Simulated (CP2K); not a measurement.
# C2H3FOS (SMILES O=CC(F)S) at PM3

What is the energy change on altering one bond length of C2H3FOS at PM3? 

The results are computed with CP2K 2026.2.

3 further runs of the same task are left out: 3 set aside as unsound or not needed.

## 1. The system as given

The species is C2H3FOS (8 atoms), meant as a singlet with charge 0. SMILES: `O=CC(F)S`. The coordinates come from a GFN2-xTB relaxation. This is one conformer, not always the lowest.

Bond lengths: O1–C2 1.193 Å, C2–C3 1.510 Å, C3–F4 1.364 Å, C3–S5 1.831 Å, C2–H6 1.106 Å, C3–H7 1.093 Å, S5–H8 1.335 Å. Angles: O1–C2–C3 124.5°, C2–C3–F4 111.0°, C2–C3–S5 105.6°, F4–C3–S5 110.5°, O1–C2–H6 123.2°, C3–C2–H6 112.2°, C2–C3–H7 113.8°, F4–C3–H7 109.0°, S5–C3–H7 106.9°, C3–S5–H8 95.6°.

## 2. A single-point energy at PM3

Contents of run.inp:

```
&FORCE_EVAL
  METHOD Quickstep
  &DFT
    &QS
      METHOD PM3
      EPS_DEFAULT 1.0E-10
      &SE
        &COULOMB
          CUTOFF [angstrom] 50
          RC_RANGE [angstrom] 0
        &END COULOMB
        &EXCHANGE
          CUTOFF [angstrom] 50
          RC_RANGE [angstrom] 0
        &END EXCHANGE
      &END SE
    &END QS
    &POISSON
      PERIODIC NONE
      POISSON_SOLVER ANALYTIC
    &END POISSON
    &SCF
      SCF_GUESS ATOMIC
      EPS_SCF 1.0E-07
      MAX_SCF 30
      &OT
        MINIMIZER DIIS
        PRECONDITIONER FULL_ALL
      &END OT
      &OUTER_SCF
        EPS_SCF 1.0E-07
        MAX_SCF 5
      &END OUTER_SCF
    &END SCF
    &PRINT
      &MOMENTS
        PERIODIC F
        REFERENCE COM
        MAX_MOMENT 1
      &END MOMENTS
      &MO_CUBES
        NLUMO 3
        NHOMO -1
        WRITE_CUBE F
      &END MO_CUBES
      &HIRSHFELD OFF
      &END HIRSHFELD
    &END PRINT
  &END DFT
  &SUBSYS
    &CELL
      ABC 11.1 11.2 10.6
      PERIODIC NONE
    &END CELL
    &COORD
      O      5.894185     7.210135     5.349225
      C      5.443715     6.192245     5.779775
      C      6.037075     4.825125     5.539355
      F      5.780745     3.989865     6.586575
      S      5.237645     4.204225     4.013425
      H      4.505165     6.144735     6.362725
      H      7.114075     4.838235     5.350575
      H      3.985925     4.339155     4.458395
    &END COORD
  &END SUBSYS
&END FORCE_EVAL

&GLOBAL
  PROJECT run
  RUN_TYPE ENERGY
  PRINT_LEVEL MEDIUM
&END GLOBAL
```

Command:

```
OMP_NUM_THREADS=1 cp2k.psmp -i run.inp -o run.out
```

Output:

```text
CP2K| version string:                                       CP2K version 2026.2
 CP2K| Input file name                                                   run.inp

 GLOBAL| Basis set file name                                           BASIS_SET
 GLOBAL| Potential file name                                           POTENTIAL
 GLOBAL| Coordinate file name                                      __STD_INPUT__
 GLOBAL| Method name                                                        CP2K
 GLOBAL| Project name                                                        run
 GLOBAL| Run type                                                         ENERGY
 GLOBAL| FFT library                                                       FFTW3
 GLOBAL| Diagonalization library                                       ScaLAPACK
 GLOBAL| Global print level                                               MEDIUM
 GLOBAL| Total number of message passing processes                             1
 GLOBAL| Number of threads for this process                                    1
 GLOBAL| CPU model name                                 Intel(R) Xeon(R) 6975P-C

 CELL| Volume [angstrom^3]:                                          1317.792000
 CELL| Vector a [angstrom]:      11.100     0.000     0.000   |a| =    11.100000
 CELL| Vector b [angstrom]:       0.000    11.200     0.000   |b| =    11.200000
 CELL| Vector c [angstrom]:       0.000     0.000    10.600   |c| =    10.600000
 CELL| Angle (b,c), alpha [degree]:                                    90.000000
 CELL| Angle (a,c), beta  [degree]:                                    90.000000
 CELL| Angle (a,b), gamma [degree]:                                    90.000000
 CELL| Numerically orthorhombic:                                             YES
 CELL| Periodicity                                                          NONE

 GENERATE|  Preliminary Number of Bonds generated:                             0
 GENERATE|  Achieved consistency in connectivity generation.

                                   2008 - 2015

 SEMIEMPIRICAL|                             Coulomb Integral cutoff/taper values
 SEMIEMPIRICAL| Cutoff [a.u.]                                             94.486
 SEMIEMPIRICAL| Taper  [a.u.]                                             94.486
 SEMIEMPIRICAL| Range  [a.u.]                                              0.000

 SEMIEMPIRICAL|                            Exchange Integral cutoff/taper values
 SEMIEMPIRICAL| Cutoff [a.u.]                                             94.486
 SEMIEMPIRICAL| Taper  [a.u.]                                             94.486
 SEMIEMPIRICAL| Range  [a.u.]                                              0.000

 ATOMIC KIND INFORMATION

  1. Atomic kind: O                                     Number of atoms:       1

     Orbital Basis Set                                             Oxygen_STO-6G

       Number of orbital shell sets:                                           2
       Number of orbital shells:                                               2
       Number of primitive Cartesian functions:                               12
       Number of Cartesian basis functions:                                    4
       Number of spherical basis functions:                                    4
       Norm type:                                                              2

     AE Potential information for                                         Oxygen
       Gaussian exponent of the core charge distribution:               3.753049
       Electronic configuration (s p d ...):                       2   4   0   0

  2. Atomic kind: C                                     Number of atoms:       2

     Orbital Basis Set                                             Carbon_STO-6G

       Number of orbital shell sets:                                           2
       Number of orbital shells:                                               2
       Number of primitive Cartesian functions:                               12
       Number of Cartesian basis functions:                                    4
       Number of spherical basis functions:                                    4
       Norm type:                                                              2

     AE Potential information for                                         Carbon
       Gaussian exponent of the core charge distribution:               3.373250
       Electronic configuration (s p d ...):                       2   2   0   0

  3. Atomic kind: F                                     Number of atoms:       1

     Orbital Basis Set                                           Fluorine_STO-6G

       Number of orbital shell sets:                                           2
       Number of orbital shells:                                               2
       Number of primitive Cartesian functions:                               12
       Number of Cartesian basis functions:                                    4
       Number of spherical basis functions:                                    4
       Norm type:                                                              2

     AE Potential information for                                       Fluorine
       Gaussian exponent of the core charge distribution:               3.858025
       Electronic configuration (s p d ...):                       2   5   0   0

  4. Atomic kind: S                                     Number of atoms:       1

     Orbital Basis Set                                             Sulfur_STO-6G

       Number of orbital shell sets:                                           2
       Number of orbital shells:                                               2
       Number of primitive Cartesian functions:                               12
       Number of Cartesian basis functions:                                    4
       Number of spherical basis functions:                                    4
       Norm type:                                                              2

     AE Potential information for                                         Sulfur
       Gaussian exponent of the core charge distribution:               1.922338
       Electronic configuration (s p d ...):                       2   4   0   0

  5. Atomic kind: H                                     Number of atoms:       3

     Orbital Basis Set                                           Hydrogen_STO-6G

       Number of orbital shell sets:                                           1
       Number of orbital shells:                                               1
       Number of primitive Cartesian functions:                                6
       Number of Cartesian basis functions:                                    1
       Number of spherical basis functions:                                    1
       Norm type:                                                              2

     AE Potential information for                                       Hydrogen
       Gaussian exponent of the core charge distribution:              12.500000
       Electronic configuration (s p d ...):                       1   0   0   0

 MOLECULE KIND INFORMATION

 All atoms are their own molecule, skipping detailed information

 TOTAL NUMBERS AND MAXIMUM NUMBERS

  Total number of            - Atomic kinds:                                   5
                             - Atoms:                                          8
                             - Shell sets:                                    13
                             - Shells:                                        13
                             - Primitive Cartesian functions:                 78
                             - Cartesian basis functions:                     23
                             - Spherical basis functions:                     23

  Maximum angular momentum of the orbital basis functions:                     1

 MODULE QUICKSTEP: ATOMIC COORDINATES IN ANGSTROM

   Atom Kind Element         X             Y             Z       Z(eff)     Mass
      1    1 O     8      5.894185      7.210135      5.349225   6.0000  15.9994
      2    2 C     6      5.443715      6.192245      5.779775   4.0000  12.0107
      3    2 C     6      6.037075      4.825125      5.539355   4.0000  12.0107
[... 4 lines of this table left out ...]
      8    5 H     1      3.985925      4.339155      4.458395   1.0000   1.0079

 SCF PARAMETERS         Density guess:                                    ATOMIC
                        --------------------------------------------------------
                        max_scf:                                              30
                        max_scf_history:                                       0
                        max_diis:                                              4
                        --------------------------------------------------------
                        eps_scf:                                        1.00E-07
                        eps_scf_history:                                0.00E+00
                        eps_diis:                                       0.00E+00
                        eps_eigval:                                     1.00E-05
                        --------------------------------------------------------
                        level_shift [a.u.]:                             0.000000
                        --------------------------------------------------------
                        Outer loop SCF in use
                        No variables optimised in outer loop
                        eps_scf                                         1.00E-07
                        max_scf                                                5
                        No outer loop optimization
                        step_size                                       5.00E-01

 PW_GRID| Information for grid number                                          1
 PW_GRID| Cutoff [a.u.]                                                      1.0
 PW_GRID| spherical cutoff:                                                   NO
 PW_GRID|   Bounds   1             -4       4                Points:           9
 PW_GRID|   Bounds   2             -4       4                Points:           9
 PW_GRID|   Bounds   3             -4       4                Points:           9
 PW_GRID| Volume element (a.u.^3)   12.20         Volume (a.u.^3)      8892.9013
 PW_GRID| Grid span                                                    FULLSPACE

 POISSON| Solver                                                        ANALYTIC
 POISSON| Periodicity                                                       NONE

 Extrapolation method: initial_guess

 Number of electrons:                                                         30
 Number of occupied orbitals:                                                 15
 Number of molecular orbitals:                                                15

 Number of orbital functions:                                                 23
 Number of independent orbital functions:                                     23

 SCF WAVEFUNCTION OPTIMIZATION

  ----------------------------------- OT ---------------------------------------
  Minimizer      : DIIS                : direct inversion
                                         in the iterative subspace
                                         using   7 DIIS vectors
                                         safer DIIS on
  Preconditioner : FULL_ALL            : diagonalization, state selective
  Precond_solver : DEFAULT
  stepsize       :    0.15000000                  energy_gap     :    0.08000000
  eps_taylor     :   0.10000E-15                  max_taylor     :             4
  ----------------------------------- OT ---------------------------------------

  Step     Update method      Time    Convergence         Total energy    Change
  ------------------------------------------------------------------------------
     1 OT DIIS     0.15E+00    0.0     0.35286766       -39.5966252079 -3.96E+01
     2 OT DIIS     0.15E+00    0.0     0.29107995       -41.8141011282 -2.22E+00
     3 OT DIIS     0.15E+00    0.0     0.16675587       -43.2338435928 -1.42E+00
[... 26 lines of this table left out ...]
    30 OT DIIS     0.15E+00    0.0     0.00041231       -44.1973274503 -1.09E-05

  Leaving inner SCF loop after reaching    30 steps.

  Core-core repulsion energy [eV]:                           2120.42937832324515
  Core Hamiltonian energy [eV]:                             -1959.29709255302896
  Two-electron integral energy [eV]:                        -2727.60545690785239
  Electronic energy [eV]:                                   -3323.09982100695515

  Total energy [eV]:                                        -1202.67044268371023

  Atomic reference energy [eV]:                              1199.87321015020370
  Heat of formation [kcal/mol]:                               -64.50571974664525

  outer SCF iter =    1 RMS gradient =   0.41E-03 energy =        -44.1973274503

  ----------------------------------- OT ---------------------------------------
  Minimizer      : DIIS                : direct inversion
                                         in the iterative subspace
                                         using   7 DIIS vectors
                                         safer DIIS on
  Preconditioner : FULL_ALL            : diagonalization, state selective
  Precond_solver : DEFAULT
  stepsize       :    0.15000000                  energy_gap     :    0.08000000
  eps_taylor     :   0.10000E-15                  max_taylor     :             4
  ----------------------------------- OT ---------------------------------------

  Step     Update method      Time    Convergence         Total energy    Change
  ------------------------------------------------------------------------------
     1 OT DIIS     0.15E+00    0.0     0.00045145       -44.1973345242 -7.07E-06
     2 OT DIIS     0.15E+00    0.0     0.00029207       -44.1973431562 -8.63E-06
     3 OT DIIS     0.15E+00    0.0     0.00010300       -44.1973497534 -6.60E-06
[... 6 lines of this table left out ...]
    10 OT DIIS     0.15E+00    0.0     0.00000008       -44.1973512947 -8.31E-13

  *** SCF run converged in    10 steps ***

  Core-core repulsion energy [eV]:                           2120.42937832324515
  Core Hamiltonian energy [eV]:                             -1959.29913591967443
  Two-electron integral energy [eV]:                        -2727.60266785145495
  Electronic energy [eV]:                                   -3323.10046984540213

  Total energy [eV]:                                        -1202.67109152215698

  Atomic reference energy [eV]:                              1199.87321015020370
  Heat of formation [kcal/mol]:                               -64.52068231786751

  outer SCF iter =    2 RMS gradient =   0.81E-07 energy =        -44.1973512947
  outer SCF loop converged in   2 iterations or   40 steps

 POPULATION ANALYSIS

  # Atom   Element   Kind        Atomic population                    Net charge
       1      O         1                 6.250765                     -0.250765
       2      C         2                 3.745244                      0.254756
       3      C         2                 4.095549                     -0.095549
[... 4 lines of this table left out ...]
       8      H         5                 0.991741                      0.008259
 # Total charge                          30.000000                     -0.000000

 SE_DIPOLE| Dipole type                                             non-periodic
 SE_DIPOLE| Moment [a.u.]           0.45301617       0.07922826      -0.40241611
 SE_DIPOLE| Moment [Debye]          1.15145215       0.20137813      -1.02283962
 SE_DIPOLE| Derivative [a.u.]       0.00000000       0.00000000       0.00000000

 *** WARNING in qs_scf_post_se.F:140 :: Printing of MO cube files not ***
 *** implemented for Semi-Empirical method.                           ***

 ENERGY| Total FORCE_EVAL ( QS ) energy [hartree]            -44.197351294663612

 MEMORY| Estimated peak process memory [MiB]                                 188

 -------------------------------------------------------------------------------
 ----                             MULTIGRID INFO                            ----
 -------------------------------------------------------------------------------
 total grid count     :          2970              cutoff [a.u.]            1.00

 -------------------------------------------------------------------------------
 -                                                                             -
 -                                T I M I N G                                  -
 -                                                                             -
 -------------------------------------------------------------------------------
 SUBROUTINE                       CALLS  ASD         SELF TIME        TOTAL TIME
                                MAXIMUM       AVERAGE  MAXIMUM  AVERAGE  MAXIMUM
 CP2K                                 1  1.0    0.003    0.003    0.224    0.224
 qs_energies                          1  2.0    0.000    0.000    0.216    0.216
 scf_env_do_scf                       1  3.0    0.000    0.000    0.214    0.214
 scf_env_do_scf_inner_loop           40  4.0    0.002    0.002    0.205    0.205
 qs_scf_new_mos                      40  5.0    0.000    0.000    0.186    0.186
 qs_scf_loop_do_ot                   40  6.0    0.000    0.000    0.185    0.185
 ot_scf_mini                         40  7.0    0.000    0.000    0.177    0.177
 dbcsr_multiply_generic             860 10.2    0.010    0.010    0.160    0.160
 ot_mini                             40  8.0    0.000    0.000    0.119    0.119
 qs_ot_get_derivative                40  9.0    0.000    0.000    0.093    0.093
 make_m2s                          1720 11.2    0.005    0.005    0.081    0.081
 qs_ot_get_derivative_diag           29 10.0    0.000    0.000    0.055    0.055
 make_images                       1720 12.2    0.011    0.011    0.050    0.050
 qs_ot_get_p                         42  7.9    0.000    0.000    0.044    0.044
 multiply_cannon                    860 11.2    0.018    0.018    0.035    0.035
 -------------------------------------------------------------------------------

 -------------------------------------------------------------------------------
```

It took 1.1 s on 1 thread of Intel Xeon 6975P-C (Granite Rapids), shared host; peak memory 0.18 GiB.

[end of part 1 of 2]
